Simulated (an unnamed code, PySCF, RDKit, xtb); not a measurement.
**Which structure has the formula CH4NS−?**

Only the formula CH4NS− is given (charge -1). Aim: find the structure of lowest free energy at 400 K, then its properties.

The funnel: GFN2-xTB relaxations, single points with a density functional, relaxations at PBE0-D3(BJ)/def2-SVPD, harmonic vibrations, and a last energy at a higher level. All values are calculated.

4 further runs of the same task are left out: 4 set aside as unsound or not needed.

## (1) Drawing up candidates

A program enumerates the bonding patterns with one Lewis structure each (two rings at most, one unusual centre or charged pair), with their diastereomers. O–O, O–halogen and N–halogen bonds and N–N–N chains are not drawn. That gives 13 candidates.

```csv
label,SMILES,spin
c035,NC[S-],singlet
c069,C[N-]S,singlet
c146,[CH2-][NH2+][S-],singlet
c218,CS[NH-],singlet
c248,[CH2-]NS,singlet
c258,[CH-]=[SH]N,singlet
c260,[CH2-]SN,singlet
c346,[NH-]CS,singlet
c360,N[CH-]S,singlet
c643,C[SH]=[N-],singlet
c730,CN[S-],singlet
c787,C=[SH][NH-],singlet
c991,[NH3+][CH-][S-],singlet
```

Candidates are built by distance geometry, with a force field where one applies, in up to four conformers (letters a to d). 6 starts with atoms placed at random are added, to find patterns that the rules miss.

## (2) Cheap relaxation of all starts

All 19 starts are relaxed the same way. One of them, c146a (enumerated, embedded by distance geometry and MMFF94), in full:

Contents of start.xyz:

```xyz
7
c146a
C     -0.444015     0.112071     1.215510
N      0.623832     0.116517     0.337174
S      1.188464    -1.448922     0.024438
H     -1.518501     0.079440     0.860983
H     -0.328175     0.229088     2.287801
H      1.408509     0.715265     0.660221
H      0.354492     0.560771    -0.606540
```

Command:

```
$ xtb start.xyz --gfn 2 --opt --chrg -1
```

The program printed, cut to the lines that bear on the results:

```text
* xtb version 6.7.1
[...]
          :  # basis functions                  22          :
[...]
          :  # electrons                        20          :
[...]
          :  Hamiltonian                  GFN2-xTB          :
[...]
          :  net charge                         -1          :
          :  unpaired electrons                  0          :
[...]
   *** convergence criteria satisfied after 11 iterations ***
[...]
   *** GEOMETRY OPTIMIZATION CONVERGED AFTER 12 ITERATIONS ***
[...]
   *** convergence criteria satisfied after 3 iterations ***
[...]
         ::                     SUMMARY                     ::
         :::::::::::::::::::::::::::::::::::::::::::::::::::::
         :: total energy             -10.443631155214 Eh    ::
         :: gradient norm              0.000675277120 Eh/a0 ::
         :: HOMO-LUMO gap              1.504348522057 eV    ::
         ::.................................................::
         :: SCC energy               -10.528888990644 Eh    ::
         :: -> isotropic ES            0.157865356291 Eh    ::
         :: -> anisotropic ES          0.001778730714 Eh    ::
         :: -> anisotropic XC          0.011567703704 Eh    ::
         :: -> dispersion             -0.003497510948 Eh    ::
         :: repulsion energy           0.085257835430 Eh    ::
         :: add. restraining           0.000000000000 Eh    ::
         :: total charge              -1.000000000000 e     ::
         :::::::::::::::::::::::::::::::::::::::::::::::::::::
[...]
        10        2.0000           -0.1012558              -2.7553 (HOMO)
        11                         -0.0459720              -1.2510 (LUMO)
[...]
     #   Z          covCN         q      C6AA      α(0)
     1   6          2.757    -0.212    33.624     9.496
     2   7          3.430    -0.047    22.145     6.989
     3  16          0.802    -0.939   184.679    22.986
     4   1          0.924    -0.061     4.360     3.265
     5   1          0.924    -0.061     4.372     3.270
     6   1          0.860     0.160     1.334     1.809
     7   1          0.860     0.160     1.334     1.809
[...]
     #   Z sym  total        # sym  WBO       # sym  WBO       # sym  WBO
 ---------------------------------------------------------------------------
     1   6      3.477 --     2      1.112     5      0.976     4      0.976
                             3      0.414
     2   7      3.651 --     1      1.112     6      0.961     7      0.961
                             3      0.616
     3  16      1.047 --     2      0.616     1      0.414
     4   1      0.996 --     1      0.976
     5   1      0.996 --     1      0.976
     6   1      0.974 --     2      0.961
     7   1      0.974 --     2      0.961
 ---------------------------------------------------------------------------
[...]
molecular dipole:
                 x           y           z       tot (Debye)
 q only:       -1.539       2.930      -0.645
   full:       -1.501       2.753      -0.655       8.140
molecular quadrupole (traceless):
[...]
          | TOTAL ENERGY              -10.443631155214 Eh   |
          | GRADIENT NORM               0.000675277120 Eh/α |
          | HOMO-LUMO GAP               1.504348522057 eV   |
           -------------------------------------------------
[...]
```

## (3) The minima found

19 of the 19 relaxations converged; 1 ended on a minimum already found. 18 distinct structures remain:

```csv
label,start,SMILES after,spin,energy (kcal/mol),note
c035a,drawn,NC[S-],singlet,0.0,
c730a,drawn,CN[S-],singlet,8.2,
c346a,drawn,C=N.[SH-],singlet,13.6,fell apart
c248a,drawn,C=N.[SH-],singlet,18.9,fell apart
c069a,drawn,C[N-]S,singlet,25.7,
c218a,drawn,CS[NH-],singlet,32.1,
c360a,drawn,N[CH-]S,singlet,44.8,
c260a,drawn,[CH2-]SN,singlet,48.1,
c098,random,N[CH-]S,singlet,49.4,
c640,random,N[CH-]S,singlet,50.3,
c991a,drawn,N[CH-]S,singlet,51.8,bonds changed
c146a,drawn,[CH2-][NH2+][S-],singlet,55.6,
c551,random,N[C-]=S.[H][H],singlet,61.0,fell apart
c619,random,[C][NH].[H][H].[SH] ‡,singlet,65.1,fell apart
c171,random,[C][NH].[H][H].[SH] ‡,singlet,65.2,fell apart
c643a,drawn,[CH3][S][N].[H] ‡,singlet,69.4,fell apart
c787a,drawn,[CH2][SH][NH] ‡,singlet,80.9,
c258a,drawn,[CH][SH].[NH2] ‡,singlet,107.4,fell apart
```

‡ marks the bonded skeleton alone, with all bonds drawn single: no Lewis structure was assigned that passes a check against the bond lengths.

## (4) Single points on the low minima

A choice of the minima (the low ones first, few conformers of a pattern, up to a cap) and the lowest that fell apart get a single point at r2SCAN-D4/def2-SVPD on the tight-binding geometry, and one at HF/STO-3G for comparison. The lowest singlets are also tried as triplets at the same geometry (label ending in t). The first, c035a:

Contents of input.yaml:

```yaml
crystal:
  periodic: [false, false, false]
  atoms:
    - {symbol: C, position_ang: [0.451352, -0.098041, 0.216804]}
    - {symbol: "N", position_ang: [-0.026101, 0.850220, 1.228535]}
    - {symbol: S, position_ang: [-0.010720, -1.818722, 0.495896]}
    - {symbol: H, position_ang: [0.317369, 0.518353, 2.129445]}
    - {symbol: H, position_ang: [-1.039293, 0.746049, 1.275810]}
    - {symbol: H, position_ang: [1.548208, -0.012555, 0.185464]}
    - {symbol: H, position_ang: [0.054157, 0.236735, -0.753272]}
basis:
  gaussian: {orbitals: def2-SVPD}
total_charge: -1
hamiltonian: {xc: r2scan, dispersion: d4}
scf: {lower_state_search: "off"}
```

Command:

```
$ dft run input.yaml --threads 1 --pin off --max-ram 2610MiB --events-out events.jsonl --progress --plain --runs-dir runs
```

The program printed, cut to the lines that bear on the results:

```text
Warning: RAYON_NUM_THREADS=1 ignored (pool sized by the plan → 1); use --threads N
Functional definition: r2SCAN
  name "r2SCAN"
[...]
870 factors; their error is unknown
[...]
mean field -13421.08799347 eV, -493.2158866197 hartree, gradient 4.1e-6 eV, S^2 0.000000; 0 other end points of the search recorded, 0 dependent functions left out
reference -13421.08800700 eV, -493.2158871171 hartree; 17, 17 occupied and 82, 82 virtual orbitals, 870 factors
Total energy: -13421.11752645 eV, -493.2169719370 hartree
Checks for a lower state left out: stability, starts, cluster_reference, orbital_swaps, neighbouring_geometries, increment
```

Wall time 2.6 s (1 thread of Arm Neoverse V1, shared host).

Relative energies in kcal/mol, each column from its lowest structure that stays in one piece:

```csv
label,SMILES,spin,GFN2-xTB,HF/STO-3G,r2SCAN-D4/def2-SVPD
c035a,NC[S-],singlet,0.0,0.0,0.0
c730a,CN[S-],singlet,8.2,8.1,19.5
c346a,C=N.[SH-],singlet,13.6,39.1,20.8
c218a,CS[NH-],singlet,32.1,34.0,43.3
c069a,C[N-]S,singlet,25.7,32.7,44.3
c730at,CN[S-],triplet,–,–,79.4
c035at,NC[S-],triplet,–,–,84.4
c218at,CS[NH-],triplet,–,–,115.3
```

## (5) Third filter: density-functional geometries

3 candidates are relaxed at PBE0-D3(BJ)/def2-SVPD (chosen among the lowest in one piece). The first, c035a:

input.yaml: that of step 4 with these lines changed.

```diff
@@ -12,4 +12,6 @@
   gaussian: {orbitals: def2-SVPD}
+magnetization: {spin_polarized: false, initial_magnetization: 0}
+scf: {lower_state_search: off}
 total_charge: -1
-hamiltonian: {xc: r2scan, dispersion: d4}
-scf: {lower_state_search: "off"}
+hamiltonian: {xc: {name: PBE0}, dispersion: d3bj}
+relax: {f_tol: 0.003}
```

Command:

```
$ dft run input.yaml --threads 1 --pin off --max-ram 2610MiB --events-out events.jsonl --progress --plain --runs-dir runs
```

The program printed, cut to the lines that bear on the results:

```text
Warning: RAYON_NUM_THREADS=1 ignored (pool sized by the plan → 1); use --threads N
[...]
Functional definition: PBE0
  name "PBE0"
[...]
875 factors; their error is unknown
[...]
mean field -13416.59399730 eV, -493.0507353069 hartree, gradient 6.0e-6 eV, S^2 0.000000; 0 other end points of the search recorded, 0 dependent functions left out
[...]
reference -13416.59402879 eV, -493.0507364639 hartree; 17, 17 occupied and 82, 82 virtual orbitals, 875 factors
relax step   1: F+E_penalty+E_count = -13416.69489741 eV  Δ(F+E_penalty+E_count) = +0.000e0 eV  max|allowed force component| = 4.807e-1 eV/Å  Δτ_max = 0.0000 Å  (15 SCF iters, accepted)
[...]
relax step   5: F+E_penalty+E_count = -13416.70807446 eV  Δ(F+E_penalty+E_count) = -1.288e-5 eV  max|allowed force component| = 5.709e-3 eV/Å  Δτ_max = 0.0014 Å  (20 SCF iters, accepted)
[...]
relax step   6: F+E_penalty+E_count = -13416.70807689 eV  Δ(F+E_penalty+E_count) = -2.425e-6 eV  max|allowed force component| = 7.904e-4 eV/Å  Δτ_max = 0.0004 Å  (13 SCF iters, accepted)
Total energy: -13416.70810825 eV, -493.0549288070 hartree
Atom 0 at     0.449910    -0.095174     0.220016 Å, force    -0.000081     0.000780     0.000342 eV/Å
Atom 1 at    -0.020807     0.865763     1.223869 Å, force     0.000221    -0.000686    -0.000581 eV/Å
Atom 2 at    -0.023176    -1.831572     0.511431 Å, force    -0.000231    -0.000790     0.000178 eV/Å
Atom 3 at     0.304054     0.508419     2.122683 Å, force     0.000074     0.000043    -0.000317 eV/Å
Atom 4 at    -1.030456     0.731131     1.283709 Å, force     0.000259     0.000055    -0.000187 eV/Å
Atom 5 at     1.548684    -0.001956     0.174338 Å, force    -0.000080     0.000289     0.000294 eV/Å
Atom 6 at     0.066763     0.245428    -0.757363 Å, force    -0.000161     0.000308     0.000272 eV/Å
Dipole moment:     0.054400     0.737534     0.109334 e Å
Checks for a lower state left out: stability, starts, cluster_reference, orbital_swaps, neighbouring_geometries, increment
```

Run time: 13 s. Hardware: 1 thread of Arm Neoverse V1, shared host.

Energy change by step (eV): 0.0000, -0.0109, -0.0130, -0.0132, -0.0132, -0.0132.

After the run. Bond lengths: C1–N2 1.467 Å, C1–S3 1.823 Å, N2–H4 1.020 Å, N2–H5 1.020 Å, C1–H6 1.104 Å, C1–H7 1.104 Å. Angles: N2–C1–S3 115.5°, C1–N2–H4 105.7°, C1–N2–H5 105.7°, N2–C1–H6 107.0°, N2–C1–H7 107.0°, S3–C1–H6 110.2°, S3–C1–H7 110.2°, H4–N2–H5 102.5°, H6–C1–H7 106.4°.

## (6) The relaxed candidates

```csv
label,spin,r2SCAN-D4/def2-SVPD (kcal/mol),"PBE0-D3(BJ)/def2-SVPD, relaxed (kcal/mol)",time
c035a,singlet,0.0,0.0,13 s
c730a,singlet,19.5,19.5,16 s
c218a,singlet,43.3,43.5,24 s
```

c035a: Bond lengths: C1–N2 1.467 Å, C1–S3 1.823 Å, N2–H4 1.020 Å, N2–H5 1.020 Å, C1–H6 1.104 Å, C1–H7 1.104 Å. Angles: N2–C1–S3 115.5°, C1–N2–H4 105.7°, C1–N2–H5 105.7°, N2–C1–H6 107.0°, N2–C1–H7 107.0°, S3–C1–H6 110.2°, S3–C1–H7 110.2°, H4–N2–H5 102.5°, H6–C1–H7 106.4°.

c730a: Bond lengths: C1–N2 1.438 Å, N2–S3 1.792 Å, C1–H4 1.109 Å, C1–H5 1.102 Å, C1–H6 1.115 Å, N2–H7 1.016 Å. Angles: C1–N2–S3 112.6°, C1–N2–H7 108.7°, S3–N2–H7 106.0°, N2–C1–H4 110.2°, N2–C1–H5 109.1°, N2–C1–H6 114.1°, H4–C1–H5 108.0°, H4–C1–H6 108.6°, H5–C1–H6 106.5°.

c218a: Bond lengths: C1–S3 1.842 Å, N2–S3 1.679 Å, C1–H4 1.104 Å, C1–H5 1.103 Å, C1–H6 1.106 Å, N2–H7 1.027 Å. Angles: C1–S3–N2 106.1°, S3–C1–H4 111.6°, S3–C1–H5 109.4°, S3–C1–H6 109.0°, S3–N2–H7 105.3°, H4–C1–H5 108.5°, H4–C1–H6 109.0°, H5–C1–H6 109.4°.

## (7) Vibrations and thermal terms

The lowest few in one piece go on as finalists. Harmonic vibrations at PBE0-D3(BJ)/def2-SVPD test each finalist and give the zero-point energy and the thermal terms. The first, c035a:

Contents of input.yaml:

```yaml
basis:
  gaussian:
    orbitals: def2-SVPD
crystal:
  periodic: [false, false, false]
  atoms:
    - symbol: C
      position_ang: [0.449910, -0.095174, 0.220016]
    - symbol: "N"
      position_ang: [-0.020807, 0.865763, 1.223869]
    - symbol: S
      position_ang: [-0.023176, -1.831572, 0.511431]
    - symbol: H
      position_ang: [0.304054, 0.508419, 2.122683]
    - symbol: H
      position_ang: [-1.030456, 0.731131, 1.283709]
    - symbol: H
      position_ang: [1.548684, -0.001956, 0.174338]
    - symbol: H
      position_ang: [0.066763, 0.245428, -0.757363]
total_charge: -1
hamiltonian:
  xc: pbe0
  dispersion: d3bj
scf:
  lower_state_search: "off"
phonons: {}
```

Command:

```
$ dft run input.yaml --threads 1 --pin off --max-ram 2610MiB --events-out events.jsonl --progress --plain --runs-dir runs
```

The program printed, cut to the lines that bear on the results:

```text
Warning: RAYON_NUM_THREADS=1 ignored (pool sized by the plan → 1); use --threads N
Functional definition: PBE0
  name "PBE0"
[...]
875 factors; their error is unknown
[...]
mean field -13416.60724326 eV, -493.0512220866 hartree, gradient 7.2e-6 eV, S^2 0.000000; 0 other end points of the search recorded, 0 dependent functions left out
[...]
reference -13416.60727464 eV, -493.0512232400 hartree; 17, 17 occupied and 82, 82 virtual orbitals, 875 factors
[...]
875 factors; their error is unknown
mean field -13416.60707695 eV, -493.0512159750 hartree, gradient 2.6e-6 eV, S^2 0.000000; 0 other end points of the search recorded, 0 dependent functions left out
[...]
reference -13416.60710834 eV, -493.0512171286 hartree; 17, 17 occupied and 82, 82 virtual orbitals, 875 factors
[...]
875 factors; their error is unknown
[...]
Total energy: -13416.70810746 eV, -493.0549287778 hartree
Atom 0 at     0.449910    -0.095174     0.220016 Å, force    -0.000055     0.000798     0.000330 eV/Å
Atom 1 at    -0.020807     0.865763     1.223869 Å, force     0.000206    -0.000692    -0.000589 eV/Å
Atom 2 at    -0.023176    -1.831572     0.511431 Å, force    -0.000235    -0.000816     0.000175 eV/Å
Atom 3 at     0.304054     0.508419     2.122683 Å, force     0.000083     0.000048    -0.000299 eV/Å
Atom 4 at    -1.030456     0.731131     1.283709 Å, force     0.000253     0.000069    -0.000184 eV/Å
Atom 5 at     1.548684    -0.001956     0.174338 Å, force    -0.000092     0.000288     0.000291 eV/Å
Atom 6 at     0.066763     0.245428    -0.757363 Å, force    -0.000160     0.000306     0.000276 eV/Å
Dipole moment:     0.054400     0.737534     0.109334 e Å
Vibrations: 284.59 362.50 713.90 835.24 973.37 1083.68 1086.66 1259.58 1359.22 1450.21 1637.23 3007.06 3049.03 3490.13 3555.68 cm⁻¹, zero-point energy 1.496989 eV
Checks for a lower state left out: stability, starts, cluster_reference, orbital_swaps, neighbouring_geometries, increment
```

It took 80 s on 1 thread of Arm Neoverse V1, shared host.

## (8) Zero-point energy and free-energy terms

At 400 K and 1 atm, ideal gas, rigid rotor and harmonic oscillator:

```csv
label,SMILES,spin,point group,lowest mode (cm⁻¹),zero-point (kcal/mol),G − E (kcal/mol)
c035a,NC[S-],singlet,Cs,285,34.5,11.3
c730a,CN[S-],singlet,C1,262,33.7,10.0
c218a,CS[NH-],singlet,C1,173,31.4,7.2
```

Chiral structures get −RT ln 2 for their mirror image.

## (9) Energies at the top level

Each finalist gets a single point at CCSD(T)/def2-SVPD + MP2/def2-TZVPPD - MP2/def2-SVPD.

c035a, CCSD(T)/def2-SVPD:

Contents of input.yaml:

```yaml
crystal:
  periodic: [false, false, false]
  atoms:
    - {symbol: C, position_ang: [0.449910, -0.095174, 0.220016]}
    - {symbol: N, position_ang: [-0.020807, 0.865763, 1.223869]}
    - {symbol: S, position_ang: [-0.023176, -1.831572, 0.511431]}
    - {symbol: H, position_ang: [0.304054, 0.508419, 2.122683]}
    - {symbol: H, position_ang: [-1.030456, 0.731131, 1.283709]}
    - {symbol: H, position_ang: [1.548684, -0.001956, 0.174338]}
    - {symbol: H, position_ang: [0.066763, 0.245428, -0.757363]}
basis:
  gaussian:
    orbitals: def2-SVPD
correlation:
  method: ccsd_t
  frozen_orbitals: {S: 5, C: 1, "N": 1, H: 0}
total_charge: -1
```

Command:

```
$ dft run input.yaml --threads 1 --pin off --max-ram 2610MiB --events-out events.jsonl --progress --plain --runs-dir runs
```

The program printed, cut to the lines that bear on the results:

```text
Warning: RAYON_NUM_THREADS=1 ignored (pool sized by the plan → 1); use --threads N
Functional definition: HF
  name "HF"
[...]
958 factors; integrals over basis functions are off by at most 1.1e-3 eV
[...]
mean field -13387.83575742 eV, -491.9938894841 hartree, gradient 3.4e-6 eV, S^2 0.000000; 0 other end points of the search recorded, 0 dependent functions left out
7 core orbitals not correlated: weight in the atoms' cores, before any rotation towards them, 1.000 or more for the frozen orbitals, at most 0.000 for the correlated occupied ones
reference -13387.83575742 eV, -491.9938894841 hartree; 10, 10 occupied and 82, 82 virtual orbitals, 958 factors
second order -13.26413362 eV of doubles, -0.00000000 eV of singles
cycle   1  -13.75412500 eV  change   -4.9e-1 eV  update   8.6e-2
[...]
cycle  10  -14.17093164 eV  change    1.3e-5 eV  update   1.8e-5
perturbative correction -0.52007397 eV, -0.0191123660 hartree
Total energy: -13402.52676303 eV, -492.5337739825 hartree
```

Run time: 8.4 s. Hardware: 1 thread of Arm Neoverse V1, shared host.

## (10) c035a at MP2/def2-TZVPPD

input.yaml: that of step 9 with these lines changed.

```diff
@@ -4,3 +4,3 @@
     - {symbol: C, position_ang: [0.449910, -0.095174, 0.220016]}
-    - {symbol: N, position_ang: [-0.020807, 0.865763, 1.223869]}
+    - {symbol: "N", position_ang: [-0.020807, 0.865763, 1.223869]}
     - {symbol: S, position_ang: [-0.023176, -1.831572, 0.511431]}
@@ -12,6 +12,6 @@
   gaussian:
-    orbitals: def2-SVPD
+    orbitals: def2-TZVPPD.json
+total_charge: -1
 correlation:
-  method: ccsd_t
+  method: mp2
   frozen_orbitals: {S: 5, C: 1, "N": 1, H: 0}
-total_charge: -1
```

The basis set def2-TZVPPD is read from a file made from the Basis Set Exchange's data (not shown).

Command:

```
$ dft run input.yaml --threads 1 --pin off --max-ram 2610MiB --events-out events.jsonl --progress --plain --runs-dir runs
```

The program printed:

```text
Warning: RAYON_NUM_THREADS=1 ignored (pool sized by the plan → 1); use --threads N
Functional definition: HF
  name "HF"
  exchange = exact_x
  correlation = 0
1116 factors; integrals over basis functions are off by at most 1.1e-3 eV
mean field evaluation 1: about -13392.0440 eV, gradient 2.4e1 eV
mean field evaluation 2: about -13392.1313 eV, gradient 2.5e1 eV
mean field evaluation 4: about -13394.1320 eV, gradient 3.1e0 eV
mean field evaluation 8: about -13394.1791 eV, gradient 2.7e-1 eV
mean field -13394.17970671 eV, -492.2270253203 hartree, gradient 5.5e-6 eV, S^2 0.000000; 0 other end points of the search recorded, 0 dependent functions left out
7 core orbitals not correlated: weight in the atoms' cores, before any rotation towards them, 1.000 or more for the frozen orbitals, at most 0.000 for the correlated occupied ones
reference -13394.17970671 eV, -492.2270253203 hartree; 10, 10 occupied and 176, 176 virtual orbitals, 1116 factors
second order -15.95603990 eV of doubles, -0.00000000 eV of singles
Total energy: -13410.13574661 eV, -492.8133989714 hartree
```

It took 4.8 s on 1 thread of Arm Neoverse V1, shared host.

## (11) c730a at CCSD(T)/def2-SVPD

Contents of input.yaml:

```yaml
crystal:
  periodic: [false, false, false]
  atoms:
    - {symbol: C, position_ang: [0.144891, 0.554103, 1.065047]}
    - {symbol: "N", position_ang: [0.599423, -0.312465, 0.010681]}
    - {symbol: S, position_ang: [0.505398, -2.045672, 0.454976]}
    - {symbol: H, position_ang: [0.148188, 1.608621, 0.722935]}
    - {symbol: H, position_ang: [0.833576, 0.471626, 1.921239]}
    - {symbol: H, position_ang: [-0.871739, 0.307967, 1.450760]}
    - {symbol: H, position_ang: [-0.010520, -0.195969, -0.793191]}
basis:
  gaussian: {orbitals: def2-SVPD}
total_charge: -1
correlation: {method: ccsd_t, frozen_orbitals: {S: 5, C: 1, "N": 1, H: 0}}
```

Command:

```
$ dft run input.yaml --threads 1 --pin off --max-ram 2610MiB --events-out events.jsonl --progress --plain --runs-dir runs
```

The program printed, cut to the lines that bear on the results:

```text
Warning: RAYON_NUM_THREADS=1 ignored (pool sized by the plan → 1); use --threads N
Functional definition: HF
  name "HF"
[...]
958 factors; integrals over basis functions are off by at most 1.1e-3 eV
[...]
mean field -13387.02651350 eV, -491.9641503186 hartree, gradient 1.8e-6 eV, S^2 0.000000; 0 other end points of the search recorded, 0 dependent functions left out
7 core orbitals not correlated: weight in the atoms' cores, before any rotation towards them, 1.000 or more for the frozen orbitals, at most 0.000 for the correlated occupied ones
reference -13387.02651350 eV, -491.9641503186 hartree; 10, 10 occupied and 82, 82 virtual orbitals, 958 factors
second order -13.20607727 eV of doubles, -0.00000000 eV of singles
cycle   1  -13.71099080 eV  change   -5.0e-1 eV  update   9.1e-2
[...]
cycle  11  -14.16542426 eV  change    5.8e-6 eV  update   1.5e-5
perturbative correction -0.52086917 eV, -0.0191415891 hartree
Total energy: -13401.71280694 eV, -492.5038616477 hartree
```

Wall time 8.7 s (1 thread of Arm Neoverse V1, shared host).

(Continued in part 2 of 2.)
